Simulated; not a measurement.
**C3H5N: rigid scan of one bond length, by script**

How does the energy of C3H5N change as one bond is stretched? A script is to give a rigid scan of one bond length; the system is C3H5N.

All numbers are computed with an electronic-structure code through its Python package. Level of theory: PBE0+D3(BJ)/def2-SVP.

**1. The system**

Bond lengths: C1–C2 1.144 Å, C2–C3 1.435 Å, C3–N4 1.421 Å, C1–H5 1.129 Å, C3–H6 1.106 Å, C3–H7 1.128 Å, N4–H8 1.031 Å, N4–H9 1.097 Å. Angles: C1–C2–C3 178.2°, C2–C1–H5 177.1°, C2–C3–N4 114.5°, C2–C3–H6 111.4°, C2–C3–H7 112.6°, N4–C3–H6 107.2°, N4–C3–H7 107.2°, H6–C3–H7 103.2°, C3–N4–H8 106.7°, C3–N4–H9 107.6°, H8–N4–H9 102.6°.

The script holds or builds the structure itself.

**2. The code**

Contents of run_scan.py:

```python
"""Stretching a bond of C3H5N, the rest held rigid."""

import dft as az
import numpy as np

mol = (
    az.Crystal.molecule()
    .atom("C", [-1.082, 0.7445, -1.4561])
    .atom("C", [-0.2648, 0.4513, -0.7107])
    .atom("C", [0.7657, 0.0455, 0.2024])
    .atom("N", [0.332, -0.8437, 1.2228])
    .atom("H", [-1.8991, 1.0803, -2.1587])
    .atom("H", [1.6033, -0.4472, -0.3266])
    .atom("H", [1.2628, 0.9213, 0.7113])
    .atom("H", [-0.1283, -1.6355, 0.7494])
    .atom("H", [-0.5012, -0.3628, 1.7492])
)

symbols = [site.symbol for site in mol.cartesian_sites]
start = np.array([site.position_ang for site in mol.cartesian_sites])
axis = (start[8] - start[3]) / np.linalg.norm(start[8] - start[3])
moving = [8]
lengths, energies = [0.965, 1.009, 1.053, 1.097, 1.14, 1.184, 1.228, 1.294], []
for length in lengths:
    xyz = start.copy()
    xyz[moving] += (length - np.linalg.norm(start[8] - start[3])) * axis
    point = az.Crystal.molecule()
    for symbol, place in zip(symbols, xyz):
        point = point.atom(symbol, place.tolist())
    setup = (
        point.calculation()
        .basis(gaussian="def2-SVP")
        .functional("pbe0", dispersion="d3bj")
    )
    report = setup.run(threads=1).report
    energies.append(report["free_energy_ev"])
    print(f"r = {length:6.3f} A  E = {energies[-1]:.5f} eV  <S^2> = {abs(report['mean_field']['state']['spin_squared']):.3f}")

# quartic fit about the minimum
fit = np.polynomial.Polynomial.fit(lengths, np.array(energies) - min(energies), 4).convert()
roots = [r.real for r in fit.deriv().roots() if abs(r.imag) < 1e-9 and fit.deriv(2)(r.real) > 0]
r_e = min(roots, key=lambda r: abs(r - lengths[int(np.argmin(energies))]))
print(f"minimum of the fit at {r_e:.4f} A, force constant {fit.deriv(2)(r_e):.2f} eV/A^2")
```

**3. The run**

The run is started by

```
$ python run_scan.py
```

Log:

```text
r =  0.965 A  E = -4670.74656 eV  <S^2> = 0.000
r =  1.009 A  E = -4670.82140 eV  <S^2> = 0.000
r =  1.053 A  E = -4670.80453 eV  <S^2> = 0.000
r =  1.097 A  E = -4670.71879 eV  <S^2> = 0.000
r =  1.140 A  E = -4670.58547 eV  <S^2> = 0.000
r =  1.184 A  E = -4670.41194 eV  <S^2> = 0.000
r =  1.228 A  E = -4670.21160 eV  <S^2> = 0.000
r =  1.294 A  E = -4669.87902 eV  <S^2> = 0.000
minimum of the fit at 1.0217 A, force constant 43.36 eV/A^2
```

Wall time 13 s (1 thread of Arm Neoverse V2, shared host); peak memory 0.21 GiB.

**4. The engine's runs**

The 8 runs, in the order started:

| run | distance (Å) | energy from run 2 (eV) | SCF cycles | CPU time (s) |
| --- | --- | --- | --- | --- |
| 1 | 0.96 | 0.0748 | 16 | 1.6 |
| 2 | 1.01 | 0.0000 | 16 | 1.6 |
| 3 | 1.05 | 0.0169 | 16 | 1.6 |
| 4 | 1.10 | 0.1026 | 16 | 1.6 |
| 5 | 1.14 | 0.2359 | 16 | 1.6 |
| 6 | 1.18 | 0.4095 | 17 | 1.6 |
| 7 | 1.23 | 0.6098 | 17 | 1.6 |
| 8 | 1.29 | 0.9424 | 17 | 1.6 |

**5. Outcome**

| quantity | value |
| --- | --- |
| bond length at the fit's minimum | 1.0217 Å |
| runs compared | 8 |
| range of energy | 0.942 eV |
| lowest point, distance (Å) | 1.01 |

In words: The lowest point, at 1.01, lies inside the range. The ends stand 0.0748 and 0.942 eV above it. The distance scanned is the script's pair 3, 8. Notes:
- The rest of the molecule is held rigid at a force-field or estimated start geometry, and the basis set is modest; single-reference methods fail as a bond breaks.
- The orbitals are restricted, so S² is zero by construction.
